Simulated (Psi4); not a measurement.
# C3O2 (SMILES O=C=C=C=O) at B3LYP/6-31G(d) (Cartesian functions)

What is the energy change on altering one bond length of C3O2 at B3LYP/6-31G* (Cartesian functions)? 

Program for the calculation: Psi4 1.11.

1 further run of the same task is left out (set aside as unsound or not needed).

## 1. Starting point

The species is C3O2 (5 atoms), meant as a singlet with charge 0. As SMILES, `O=C=C=C=O`. Geometry: relaxed at PBE0-D4/def2-TZVP.

Bond lengths: O1–C2 1.155 Å, C2–C3 1.272 Å, C3–C4 1.272 Å, C4–O5 1.155 Å. Angles: O1–C2–C3 180.0°, C2–C3–C4 179.9°, C3–C4–O5 180.0°.

## 2. Energy and gradient at B3LYP/6-31G(d) (Cartesian functions)

The input, c3o2.json:

```json
{
 "schema_name": "qcschema_input",
 "schema_version": 1,
 "molecule": {
  "schema_name": "qcschema_molecule",
  "schema_version": 2,
  "symbols": ["O", "C", "C", "C", "O"],
  "geometry": [0.58468126, -3.90568595, 2.36763786, 0.31426145, -2.05980148, 1.23323527, 0.01625164, -0.02796795, -0.01530678, -0.27703385, 2.00405456, -1.26460472, -0.54405215, 3.85031698, -2.39938526],
  "molecular_charge": 0,
  "molecular_multiplicity": 1,
  "fix_symmetry": "c1"
 },
 "driver": "gradient",
 "model": {
  "method": "b3lyp",
  "basis": "6-31G*"
 },
 "keywords": {
  "puream": false,
  "e_convergence": 1e-09,
  "d_convergence": 1e-08,
  "scf_type": "pk",
  "dft_radial_points": 99,
  "dft_spherical_points": 590
 }
}
```

Run with:

```
$ psi4 --qcschema c3o2.json -n 1 --memory 1600MB
```

stdout:

```text
[...]
  Running in c1 symmetry.
[...]
  Nuclear repulsion =  123.055122933998661
[...]
  Multiplicity = 1
[...]
  Nalpha       = 17
  Nbeta        = 17
[...]
    Number of basis functions: 75
[...]
   @RKS iter   1:  -264.54828474348619   -2.78214e-01   8.54419e-03 ADIIS/DIIS
[...]
   @RKS iter  11:  -264.71896581684666   -1.08002e-12   8.94717e-09 DIIS
[...]
    Orbital Energies [Eh]
    ---------------------
    Doubly Occupied:
       1A    -19.235194     2A    -19.235177     3A    -10.342030
       4A    -10.342014     5A    -10.221150     6A     -1.141781
       7A     -1.141220     8A     -0.824442     9A     -0.701354
      10A     -0.531358    11A     -0.523931    12A     -0.485961
      13A     -0.485961    14A     -0.460324    15A     -0.460324
      16A     -0.288380    17A     -0.288380
[...]
  @RKS Final Energy:  -264.71896581684666
   => Energetics <=
    Nuclear Repulsion Energy =            123.0551229339986605
    One-Electron Energy =                -602.7410875973055226
    Two-Electron Energy =                 241.9427630888037868
    DFT Exchange-Correlation Energy =     -26.9757642423435797
    Empirical Dispersion Energy =           0.0000000000000000
    VV10 Nonlocal Energy =                  0.0000000000000000
    Total Energy =                       -264.7189658168466622
[...]
 Multipole Moments:
 ------------------------------------------------------------------------------------
     Multipole            Electronic (a.u.)      Nuclear  (a.u.)        Total (a.u.)
 ------------------------------------------------------------------------------------
 L = 1.  Multiply by 2.5417464519 to convert [e a0] to [Debye]
 Dipole X            :          0.0001685            0.0000067            0.0001752
 Dipole Y            :         -0.0002263            0.0000006           -0.0002258
 Dipole Z            :          0.0000307           -0.0000008            0.0000298
 Magnitude           :                                                    0.0002873
[...]
  -Total Gradient:
     Atom            X                  Y                   Z
    ------   -----------------  -----------------  -----------------
       1       -0.003998863771     0.027346431442    -0.016804654195
       2        0.002764309739    -0.018806231244     0.011553412483
       3       -0.000025579107     0.000013265936     0.000002042436
       4       -0.002680770232     0.018700727485    -0.011510282025
       5        0.003940816820    -0.027254200596     0.016759489655
[...]
```

The result, in JSON:

```text
{
 "driver": "gradient",
 "model": {
  "method": "b3lyp",
  "basis": "6-31G*"
 },
 "success": true,
 "return_result": [-0.003998863770624375, 0.02734643144169513, -0.016804654194871815, 0.0027643097389889806, -0.018806231243993415, 0.011553412482840059, -2.557910691525743e-05, 1.3265936353228185e-05, 2.0424357463323867e-06, -0.00268077023179477, 0.01870072748527002, -0.01151028202505705, 0.003940816820426601, -0.02725420059646444, 0.016759489655058024],
 "properties": {
  "calcinfo_nbasis": 75,
  "calcinfo_nmo": 75,
  "calcinfo_nalpha": 17,
  "calcinfo_nbeta": 17,
  "calcinfo_natom": 5,
  "nuclear_repulsion_energy": 123.05512293399866,
  "return_energy": -264.71896581684666,
  "return_gradient": [-0.003998863770624375, 0.02734643144169513, -0.016804654194871815, 0.0027643097389889806, -0.018806231243993415, 0.011553412482840059, -2.557910691525743e-05, 1.3265936353228185e-05, 2.0424357463323867e-06, -0.00268077023179477, 0.01870072748527002, -0.01151028202505705, 0.003940816820426601, -0.02725420059646444, 0.016759489655058024],
  "scf_one_electron_energy": -602.7410875973055,
  "scf_two_electron_energy": 241.9427630888038,
  "scf_xc_energy": -26.97576424234358,
  "scf_dipole_moment": [0.00017516998409143614, -0.00022575620556444798, 2.9820577374287116e-05],
  "scf_total_energy": -264.71896581684666,
  "scf_total_gradient": [-0.003998863770624375, 0.02734643144169513, -0.016804654194871815, 0.0027643097389889806, -0.018806231243993415, 0.011553412482840059, -2.557910691525743e-05, 1.3265936353228185e-05, 2.0424357463323867e-06, -0.00268077023179477, 0.01870072748527002, -0.01151028202505705, 0.003940816820426601, -0.02725420059646444, 0.016759489655058024],
  "scf_iterations": 11
 }
}
```

It took 12 s on 1 thread of AMD EPYC 7R43 (Zen 3), shared host; peak memory 0.76 GiB.

## 3. The distorted shape: a single-point energy at B3LYP/6-31G(d) (Cartesian functions)

The input, calc.in:

```
memory 1600 MB

molecule m {
  O      0.423875    -2.848205     1.733119
  C      0.166300    -1.090000     0.652600
  C      0.008600    -0.014800    -0.008100
  C     -0.146600     1.060500    -0.669200
  O     -0.287900     2.037500    -1.269700
  symmetry c1
}

set {
  basis 6-31G*
  puream false
  e_convergence 1e-09
  d_convergence 1e-08
  scf_type pk
  dft_radial_points 99
  dft_spherical_points 590
}

E, wfn = energy("b3lyp", return_wfn=True)
oeprop(wfn, "MULLIKEN_CHARGES", "QUADRUPOLE", "WIBERG_LOWDIN_INDICES")
```

Run with:

```
$ psi4 -i calc.in -o calc.out -n 1
```

calc.out:

```text
[...]
  Running in c1 symmetry.
[...]
  Nuclear repulsion =  107.909936472964489
[...]
  Multiplicity = 1
[...]
  Nalpha       = 17
  Nbeta        = 17
[...]
    Number of basis functions: 75
[...]
   @RKS iter   1:  -264.18931411858705   -6.80968e-01   9.64957e-03 ADIIS/DIIS
[...]
   @RKS iter  17:  -264.43604962940674   -9.66338e-12   3.67001e-09 DIIS
[...]
    Orbital Energies [Eh]
    ---------------------
    Doubly Occupied:
       1A    -19.305092     2A    -19.189138     3A    -10.405222
       4A    -10.343734     5A    -10.268621     6A     -1.203826
       7A     -0.875101     8A     -0.849105     9A     -0.747917
      10A     -0.587149    11A     -0.532852    12A     -0.532852
      13A     -0.390675    14A     -0.369907    15A     -0.369907
      16A     -0.261485    17A     -0.261485
[...]
  @RKS Final Energy:  -264.43604962940674
   => Energetics <=
    Nuclear Repulsion Energy =            107.9099364729644890
    One-Electron Energy =                -572.4726066320944255
    Two-Electron Energy =                 226.8600839454614118
    DFT Exchange-Correlation Energy =     -26.7334634157381892
    Empirical Dispersion Energy =           0.0000000000000000
    VV10 Nonlocal Energy =                  0.0000000000000000
    Total Energy =                       -264.4360496294067389
[...]
 Multipole Moments:
 ------------------------------------------------------------------------------------
     Multipole            Electronic (a.u.)      Nuclear  (a.u.)        Total (a.u.)
 ------------------------------------------------------------------------------------
 L = 1.  Multiply by 2.5417464519 to convert [e a0] to [Debye]
 Dipole X            :         -0.2262833            0.0002979           -0.2259853
 Dipole Y            :          1.5490745           -0.0019875            1.5470870
 Dipole Z            :         -0.9521068            0.0012209           -0.9508859
 Magnitude           :                                                    1.8299540
 L = 2.  Multiply by 1.3450342976 to convert [e a0^2] to [Debye ang]
 Quadrupole XX       :        -27.8279771            8.3893678          -19.4386092
 Quadrupole XY       :         58.4719521          -57.5744598            0.8974923
[...]
  Mulliken Charges: (a.u.)
   Center  Symbol    Alpha    Beta     Spin     Total
       1     O     4.13891  4.13891  0.00000 -0.27783
       2     C     3.03625  3.03625  0.00000 -0.07250
       3     C     2.75986  2.75986  0.00000  0.48027
       4     C     2.92107  2.92107  0.00000  0.15785
       5     O     4.14390  4.14390  0.00000 -0.28780
   Total alpha = 17.00000, Total beta = 17.00000, Total charge =  0.00000
  Wiberg Bond Indices using Orthogonal Lowdin Orbitals:
[...]
```

Run time: 12 s. Hardware: 1 thread of AMD EPYC 7R43 (Zen 3), shared host; peak memory 0.72 GiB.

## 4. Outcome

Level: B3LYP/6-31G* (Cartesian functions).

| quantity | value |
| --- | --- |
| first shape: total energy | -264.71897 Eh |
| first shape: dipole moment | 0.00 D |
| first shape: HOMO energy | -7.85 eV |
| first shape: LUMO energy | -1.66 eV |
| first shape: HOMO–LUMO gap | 6.19 eV |
| first shape: largest force on an atom | 1.663 eV/Å |
| distorted shape: total energy | -264.43605 Eh |
| distorted shape: dipole moment | 4.65 D |
| distorted shape: HOMO energy | -7.12 eV |
| distorted shape: LUMO energy | -3.84 eV |
| distorted shape: HOMO–LUMO gap | 3.28 eV |
| energy change with the O1–C2 bond stretched from 1.155 to 2.080 Å | 7.699 eV |

One bond (distorted shape) is far stretched, which a spin-restricted single reference describes badly; a broken-symmetry solution may lie lower. With the O1–C2 bond stretched from 1.155 to 2.080 Å the energy rises by 7.70 eV (743 kJ/mol). The first shape isn't relaxed at this level, so the change isn't measured from a minimum. A restricted reference can't describe the breaking bond well at this length. The largest force (first shape) is 1.66 eV/Å: the shape isn't a stationary point for this species at this level. Mulliken charges (distorted shape) run from -0.29 on O5 to +0.48 on C3; they depend strongly on the basis.
